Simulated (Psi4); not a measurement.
# USOGGA11/def2-TZVP (density fitting) run of CH4NSi (SMILES C=N[SiH2])

Aim: the energy change on altering one bond length of CH4NSi at USOGGA11/def2-TZVP (density fitting), from 2 runs. 

The calculation is run with Psi4 1.11.

## Step 1: Starting point

The species is CH4NSi (7 atoms), meant as a doublet with charge 0. As SMILES, `C=N[SiH2]`. The shape is that of a GFN2-xTB optimisation.

Bond lengths: C1–N2 1.298 Å, N2–Si3 1.642 Å, C1–H4 1.080 Å, C1–H5 1.083 Å, Si3–H6 1.458 Å, Si3–H7 1.446 Å. Angles: C1–N2–Si3 141.5°, N2–C1–H4 117.7°, N2–C1–H5 124.7°, N2–Si3–H6 133.0°, N2–Si3–H7 110.5°, H4–C1–H5 117.6°, H6–Si3–H7 116.5°.

## Step 2: The charge distribution at USOGGA11/def2-TZVP (density fitting)

File calc.in:

```
memory 1600 mb

molecule {
  0 2
  C     -1.243710    -0.210880    -0.669260
  N     -0.016440    -0.432190    -0.308170
  Si     1.178680     0.190460     0.630130
  H     -1.697610    -0.908750    -1.356980
  H     -1.844990     0.624540    -0.331550
  H      1.258060     1.367600     1.486690
  H      2.366000    -0.630770     0.549130
}

set globals {
  reference uks
  scf_type df
}

e_tot, wfn = energy("sogga11/def2-TZVP", return_wfn=True)
oeprop(wfn, "ESP_AT_NUCLEI", "NO_OCCUPATIONS", "QUADRUPOLE", "MBIS_CHARGES", title="SOGGA11")
print_variables()
```

Launch:

```bash
$ psi4 -i calc.in -o calc.out -n 1
```

calc.out:

```text
Psi4 1.11 release

   => Loading Basis Set <=

    Name: DEF2-TZVP
    Role: ORBITAL
    Keyword: BASIS

         ---------------------------------------------------------
                                   SCF
                              UKS Reference
                        1 Threads,   1525 MiB Core
         ---------------------------------------------------------

  ==> Geometry <==

    Molecular point group: c1
    Full point group: C1

    Geometry (in Angstrom), charge = 0, multiplicity = 2:

       Center              X                  Y                   Z               Mass
    ------------   -----------------  -----------------  -----------------  -----------------
         C           -1.552325915385    -0.162649718522    -0.766355925999    12.000000000000
         N           -0.325055915385    -0.383959718522    -0.405265925999    14.003074004430
         SI           0.870064084615     0.238690281478     0.533034074001    27.976926534650
         H           -2.006225915385    -0.860519718522    -1.454075925999     1.007825032230
         H           -2.153605915385     0.672770281478    -0.428645925999     1.007825032230
         H            0.949444084615     1.415830281478     1.389594074001     1.007825032230
         H            2.057384084615    -0.582539718522     0.452034074001     1.007825032230

  Running in c1 symmetry.

  Rotational constants: A =      2.37700  B =      0.19223  C =      0.17785 [cm^-1]
  Rotational constants: A =  71260.75777  B =   5763.02597  C =   5331.83481 [MHz]
  Nuclear repulsion =   94.134155473035250

  Charge       = 0
  Multiplicity = 2
  Electrons    = 31
  Nalpha       = 16
  Nbeta        = 15

  ==> Algorithm <==

  SCF Algorithm Type is DF.
  DIIS enabled.
  MOM disabled.
  Fractional occupation disabled.
  Guess Type is SAD.
  Energy threshold   = 1.00e-06
  Density threshold  = 1.00e-06
  Integral threshold = 1.00e-12

  ==> Primary Basis <==

  Basis Set: DEF2-TZVP
    Blend: DEF2-TZVP
    Number of shells: 51
    Number of basis functions: 123
    Number of Cartesian functions: 138
    Spherical Harmonics?: true
    Max angular momentum: 3

  ==> DFT Potential <==

   => LibXC <=

    Version 7.1.2

   => Composite Functional: SOGGA11 <=

   SOGGA11 Exchange-Correlation Functional

    Deriv               =              1
    GGA                 =           TRUE
    Meta                =          FALSE

    Exchange Hybrid     =          FALSE
    MP2 Hybrid          =          FALSE

   => Exchange Functionals <=

    1.0000   XC_GGA_X_SOGGA11

   => Correlation Functionals <=

    1.0000   XC_GGA_C_SOGGA11

   => LibXC Density Thresholds  <==

    XC_GGA_C_SOGGA11:  1.00E-14
    XC_GGA_X_SOGGA11:  1.00E-15

   => Molecular Quadrature <=

    Radial Scheme          =       TREUTLER
    Pruning Scheme         =           NONE
    Nuclear Scheme         =       TREUTLER

    Blocking Scheme        =         OCTREE
    BS radius alpha        =              1
    Pruning alpha          =              1
    Radial Points          =             75
    Spherical Points       =            302
    Total Points           =         152275
    Total Blocks           =           1199
    Max Points             =            256
    Max Functions          =            122
    Weights Tolerance      =       1.00E-15

   => Loading Basis Set <=

    Name: (DEF2-TZVP AUX)
    Role: JKFIT
    Keyword: DF_BASIS_SCF

  ==> Integral Setup <==

  DFHelper Memory: AOs need 0.043 GiB; user supplied 0.681 GiB.
  SCF_SUBTYPE=INCORE selected. In-core MEM_DF algorithm will be used.
  Using in-core AOs.

  ==> MemDFJK: Density-Fitted J/K Matrices <==

    J tasked:                   Yes
    K tasked:                    No
    wK tasked:                   No
    Memory [MiB]:               697
    Algorithm:                 Core
    Schwarz Cutoff:           1E-12
    Mask sparsity (%):       1.1633
    Fitting Condition:        1E-10

   => Auxiliary Basis Set <=

  Basis Set: (DEF2-TZVP AUX)
    Blend: DEF2-UNIVERSAL-JKFIT
    Number of shells: 112
    Number of basis functions: 352
    Number of Cartesian functions: 417
    Spherical Harmonics?: true
    Max angular momentum: 4

  Cached 100.0% of DFT collocation blocks in 0.436 [GiB].

  Minimum eigenvalue in the overlap matrix is 5.9652785792E-04.
  Reciprocal condition number of the overlap matrix is 9.0655217351E-05.
    Using symmetric orthogonalization.

  ==> Pre-Iterations <==

  SCF Guess: Superposition of Atomic Densities via on-the-fly atomic UHF (no occupation information).

   -------------------------
    Irrep   Nso     Nmo
   -------------------------
     A        123     123
   -------------------------
    Total     123     123
   -------------------------

  ==> Iterations <==

                           Total Energy        Delta E     RMS |[F,P]|

   @DF-UKS iter SAD:  -384.23064112446667   -3.84231e+02   0.00000e+00
   @DF-UKS iter   1:  -384.10978476996706    1.20856e-01   8.90733e-03 DIIS/ADIIS
   @DF-UKS iter   2:  -378.11734593309842    5.99244e+00   2.12232e-02 DIIS/ADIIS
   @DF-UKS iter   3:  -384.63248784655127   -6.51514e+00   2.70242e-03 DIIS/ADIIS
   @DF-UKS iter   4:  -384.64526219699593   -1.27744e-02   2.42747e-03 DIIS/ADIIS
   @DF-UKS iter   5:  -384.70359952133356   -5.83373e-02   1.22528e-03 DIIS/ADIIS
   @DF-UKS iter   6:  -384.71187537011110   -8.27585e-03   5.23524e-04 DIIS/ADIIS
   @DF-UKS iter   7:  -384.71462866106350   -2.75329e-03   1.64046e-04 DIIS/ADIIS
   @DF-UKS iter   8:  -384.71486989819982   -2.41237e-04   3.89567e-05 DIIS
   @DF-UKS iter   9:  -384.71488914017590   -1.92420e-05   1.85741e-05 DIIS
   @DF-UKS iter  10:  -384.71489459443904   -5.45426e-06   8.61053e-06 DIIS
   @DF-UKS iter  11:  -384.71489645704264   -1.86260e-06   3.43871e-06 DIIS
   @DF-UKS iter  12:  -384.71489670335632   -2.46314e-07   1.81751e-06 DIIS
   @DF-UKS iter  13:  -384.71489677461574   -7.12594e-08   7.27652e-07 DIIS
  Energy and wave function converged.

  ==> Post-Iterations <==

   Electrons on quadrature grid:
      Nalpha   =   15.9999981724 ; deviation = -1.828e-06
      Nbeta    =   14.9999994031 ; deviation = -5.969e-07
      Ntotal   =   30.9999975755 ; deviation = -2.424e-06

   @Spin Contamination Metric:   1.110471160E-02
   @S^2 Expected:                7.500000000E-01
   @S^2 Observed:                7.611047116E-01
   @S   Expected:                5.000000000E-01
   @S   Observed:                5.000000000E-01

    Orbital Energies [Eh]
    ---------------------

    Alpha Occupied:

       1A    -65.430097     2A    -13.997171     3A     -9.943937
       4A     -5.050353     5A     -3.479472     6A     -3.472424
       7A     -3.471817     8A     -0.803730     9A     -0.581209
      10A     -0.479905    11A     -0.415986    12A     -0.391742
      13A     -0.325769    14A     -0.323040    15A     -0.211717
      16A     -0.163754

    Alpha Virtual:

      17A     -0.065086    18A     -0.029915    19A      0.003138
      20A      0.052841    21A      0.077770    22A      0.097237
      23A      0.114805    24A      0.121516    25A      0.136935
[... 32 lines of this table left out ...]
     122A     21.994169   123A     31.706211

    Beta Occupied:

       1A    -65.427767     2A    -14.000050     3A     -9.935503
       4A     -5.047206     5A     -3.471403     6A     -3.469878
       7A     -3.469219     8A     -0.800104     9A     -0.569554
      10A     -0.468294    11A     -0.409527    12A     -0.385744
      13A     -0.321239    14A     -0.310575    15A     -0.212015

    Beta Virtual:

      16A     -0.122606    17A     -0.042373    18A     -0.016285
      19A      0.021917    20A      0.068741    21A      0.085264
      22A      0.116540    23A      0.133697    24A      0.152132
[... 32 lines of this table left out ...]
     121A     10.901575   122A     22.029651   123A     31.697817

    Final Occupation by Irrep:
              A
    DOCC [    15 ]
    SOCC [     1 ]
    NA   [    16 ]
    NB   [    15 ]

  @DF-UKS Final Energy:  -384.71489677461574

   => Energetics <=

    Nuclear Repulsion Energy =             94.1341554730352499
    One-Electron Energy =                -716.3483788931790741
    Two-Electron Energy =                 272.2435526846501261
    DFT Exchange-Correlation Energy =     -34.7442260391220046
    Empirical Dispersion Energy =           0.0000000000000000
    VV10 Nonlocal Energy =                  0.0000000000000000
    Total Energy =                       -384.7148967746157382

  UHF NO Occupations:
  HONO-2 :   14  A 1.9986833
  HONO-1 :   15  A 1.9964259
  HONO-0 :   16  A 1.0000000
  LUNO+0 :   17  A 0.0035741
  LUNO+1 :   18  A 0.0013167
  LUNO+2 :   19  A 0.0002156
  LUNO+3 :   20  A 0.0001832

Computation Completed

Properties will be evaluated at   0.000000,   0.000000,   0.000000 [a0]

Properties computed using the SCF density matrix

 Multipole Moments:

 ------------------------------------------------------------------------------------
     Multipole            Electronic (a.u.)      Nuclear  (a.u.)        Total (a.u.)
 ------------------------------------------------------------------------------------

 L = 1.  Multiply by 2.5417464519 to convert [e a0] to [Debye]
 Dipole X            :          0.7987320           -1.0609931           -0.2622612
 Dipole Y            :         -0.2614143            0.6114941            0.3500798
 Dipole Z            :          0.1599526           -0.0257262            0.1342264
 Magnitude           :                                                    0.4575516

 ------------------------------------------------------------------------------------

	total time  =         17 seconds =       0.28 minutes

Properties will be evaluated at   0.000000,   0.000000,   0.000000 [a0]

Properties computed using the SOGGA11 density matrix

 Electrostatic potentials at the nuclear coordinates:
 ---------------------------------------------
   Center     Electrostatic Potential (a.u.)
 ---------------------------------------------
    1  C           -14.733100542630
    2  N           -18.389227255182
    3 SI           -49.304202431477
    4  H            -1.111528176165
    5  H            -1.104076333067
    6  H            -1.089214186115
    7  H            -1.104523068814
 ---------------------------------------------

 Multipole Moments:

 ------------------------------------------------------------------------------------
     Multipole            Electronic (a.u.)      Nuclear  (a.u.)        Total (a.u.)
 ------------------------------------------------------------------------------------

 L = 1.  Multiply by 2.5417464519 to convert [e a0] to [Debye]
 Dipole X            :          0.7987320           -1.0609931           -0.2622612
 Dipole Y            :         -0.2614143            0.6114941            0.3500798
 Dipole Z            :          0.1599526           -0.0257262            0.1342264
 Magnitude           :                                                    0.4575516

 L = 2.  Multiply by 1.3450342976 to convert [e a0^2] to [Debye ang]
 Quadrupole XX       :       -158.9127922          141.3903100          -17.5224822
 Quadrupole XY       :        -20.3875949           20.4239600            0.0363651
 Quadrupole XZ       :        -72.5369481           73.7155830            1.1786349
[... 5 lines of this table left out ...]
 Traceless ZZ        :         21.9854043          -22.5565539           -0.5711496

 ------------------------------------------------------------------------------------
  ==> Computing MBIS Charges <==

  Electron Count from Grid (Expected Number): 31.00000 (31.00000)
  Difference: -0.00000

  MBIS Charges: (a.u.)
   Center  Symbol  Z      Pop.       Charge
      1       C    6    5.974462    0.025538
      2       N    7    7.593497   -0.593497
      3      SI   14   13.380421    0.619579
      4       H    1    0.888559    0.111441
      5       H    1    0.898606    0.101394
      6       H    1    1.136742   -0.136742
      7       H    1    1.127709   -0.127709

  MBIS Dipoles: [e a0]
   Center  Symbol  Z        X           Y           Z
      1       C    6    0.121895   -0.020883    0.036700
      2       N    7   -0.105705   -0.052035   -0.080251
      3      SI   14   -0.089671   -0.023473   -0.055202
      4       H    1   -0.011384   -0.051304   -0.041393
      5       H    1   -0.027382    0.052532    0.025639
      6       H    1    0.013634    0.110092    0.082708
      7       H    1    0.104978   -0.089503   -0.019095

  MBIS Quadrupoles: [e a0^2]
   Center  Symbol  Z      XX        XY        XZ        YY        YZ        ZZ
      1       C    6   -4.3731    0.0241   -0.0736   -4.2458   -0.0525   -4.2254
      2       N    7   -4.9529    0.0387   -0.1161   -4.7814   -0.1039   -4.7335
      3      SI   14   -8.4117   -0.0577    0.0630   -8.5001    0.0871   -8.5719
      4       H    1   -0.5012   -0.0104    0.0028   -0.5135    0.0039   -0.5212
      5       H    1   -0.5199    0.0057    0.0124   -0.5353    0.0055   -0.5305
      6       H    1   -0.8357   -0.0102    0.0179   -0.8523    0.0261   -0.8698
      7       H    1   -0.8036   -0.0126    0.0193   -0.8257    0.0265   -0.8444

  MBIS Octupoles: [e a0^3]
   Center  Symbol  Z      XXX       XXY       XXZ       XYY       XYZ       XZZ       YYY       YYZ       YZZ       ZZZ
      1       C    6    0.1388    0.0322   -0.1475    0.3086    0.0448    0.1961   -0.0959    0.0778   -0.0120    0.2837
      2       N    7   -0.0520   -0.1015    0.0198   -0.1967   -0.0495   -0.1103   -0.1436   -0.0556   -0.0671   -0.3330
      3      SI   14    0.1338    0.3662    0.6072   -0.2252    0.2715    0.1741   -0.1890   -0.1366    0.0940   -0.2623
      4       H    1    0.0211   -0.0106   -0.0103    0.0156    0.0007    0.0103   -0.0382   -0.0076   -0.0136   -0.0072
      5       H    1    0.0098    0.0096    0.0002    0.0147    0.0037    0.0120    0.0201    0.0147    0.0102    0.0287
      6       H    1    0.0310    0.0706    0.0539    0.0060   -0.0076    0.0017    0.1802    0.0141    0.0455    0.1554
      7       H    1    0.1574   -0.0245   -0.0126    0.0499    0.0008    0.0750   -0.1625   -0.0014   -0.0552   -0.0386

  MBIS Radial Moments:
   Center  Symbol  Z      [a0^2]      [a0^3]      [a0^4]
      1       C    6   12.844255   31.228242   92.270187
      2       N    7   14.467696   31.779660   84.329755
      3      SI   14   25.483719   77.421640   294.383369
      4       H    1    1.535984    2.912494    6.669904
      5       H    1    1.585662    3.039121    7.029571
      6       H    1    2.557846    5.433091   13.786740
      7       H    1    2.473698    5.192734   13.045401

  MBIS Valence Widths: [a0]
   Center  Symbol  Z     Width
      1       C    6    0.499534
      2       N    7    0.452680
      3      SI   14    0.690079
      4       H    1    0.381093
      5       H    1    0.384856
      6       H    1    0.437232
      7       H    1    0.431765

  MBIS Valence Charges: (a.u.)
   Center  Symbol  Z     Charge
      1       C    6   -4.320115
      2       N    7   -5.959298
      3      SI   14   -4.147871
      4       H    1   -0.888559
      5       H    1   -0.898606
      6       H    1   -1.136742
      7       H    1   -1.127709
  Natural Orbital Occupations:

  Alpha Occupations:
  HONO-2 :   14  A    1.000
  HONO-1 :   15  A    1.000
  HONO-0 :   16  A    1.000
  LUNO+0 :   17  A    0.000
  LUNO+1 :   18  A    0.000
  LUNO+2 :   19  A    0.000
  LUNO+3 :   20  A    0.000

  Beta Occupations:
  HONO-2 :   13  A    1.000
  HONO-1 :   14  A    1.000
  HONO-0 :   15  A    1.000
  LUNO+0 :   16  A    0.000
  LUNO+1 :   17  A    0.000
  LUNO+2 :   18  A    0.000
  LUNO+3 :   19  A    0.000

  Total Occupations:
  HONO-2 :   13  A    2.000
  HONO-1 :   14  A    2.000
  HONO-0 :   15  A    2.000
  LUNO+0 :   16  A    1.000
  LUNO+1 :   17  A    0.000
  LUNO+2 :   18  A    0.000
  LUNO+3 :   19  A    0.000

  Variable Map:
  ----------------------------------------------------------------------------
  "CURRENT ENERGY"              =>    -384.714896774616
  "CURRENT REFERENCE ENERGY"    =>    -384.714896774616
  "DD SOLVATION ENERGY"         =>       0.000000000000
  "DFT FUNCTIONAL TOTAL ENERGY" =>    -384.714896774616
  "DFT TOTAL ENERGY"            =>    -384.714896774616
  "DFT VV10 ENERGY"             =>       0.000000000000
  "DFT XC ENERGY"               =>     -34.744226039122
  "ESP AT CENTER 1"             =>     -14.733100542630
  "ESP AT CENTER 2"             =>     -18.389227255182
  "ESP AT CENTER 3"             =>     -49.304202431477
  "ESP AT CENTER 4"             =>      -1.111528176165
  "ESP AT CENTER 5"             =>      -1.104076333067
  "ESP AT CENTER 6"             =>      -1.089214186115
  "ESP AT CENTER 7"             =>      -1.104523068814
  "GRID ELECTRONS ALPHA"        =>      15.999998172423
  "GRID ELECTRONS BETA"         =>      14.999999403094
  "GRID ELECTRONS TOTAL"        =>      30.999997575518
  "NUCLEAR REPULSION ENERGY"    =>      94.134155473035
  "ONE-ELECTRON ENERGY"         =>    -716.348378893179
  "PCM POLARIZATION ENERGY"     =>       0.000000000000
  "PE ENERGY"                   =>       0.000000000000
  "SCF ITERATION ENERGY"        =>    -384.714896774616
  "SCF ITERATIONS"              =>      13.000000000000
  "SCF TOTAL ENERGY"            =>    -384.714896774616
  "TWO-ELECTRON ENERGY"         =>     272.243552684650
  "XC GRID RADIAL POINTS"       =>      75.000000000000
  "XC GRID SPHERICAL POINTS"    =>     302.000000000000
  "XC GRID TOTAL POINTS"        =>  152275.000000000000

  Array Variable Map:
  ----------------------------------------------------------------------------
  "CURRENT DIPOLE"              =>      -0.262261150563 ... 0.134226375468 1 by 3
  "SCF DIPOLE"                  =>      -0.262261150563 ... 0.134226375468 1 by 3
  "SCF TOTAL ENERGIES"          =>    -384.230641124467 ... -384.714896774616 1 by 14
  "SOGGA11 DIPOLE"              =>      -0.262261150563 ... 0.134226375468 1 by 3
  "SOGGA11 QUADRUPOLE"          =>     -17.522482211715 ... -19.597688295908 1 by 6

    Psi4 run time: 0:00:24.41
```

It took 26 s on 1 thread of AMD EPYC 7R43 (Zen 3), shared host; peak memory 0.69 GiB.

Atomic charges (e):

```
atom    MBIS
  C1  +0.026
  N2  -0.594
 Si3  +0.620
  H4  +0.111
  H5  +0.101
  H6  -0.137
  H7  -0.128
```

[end of part 1 of 2]
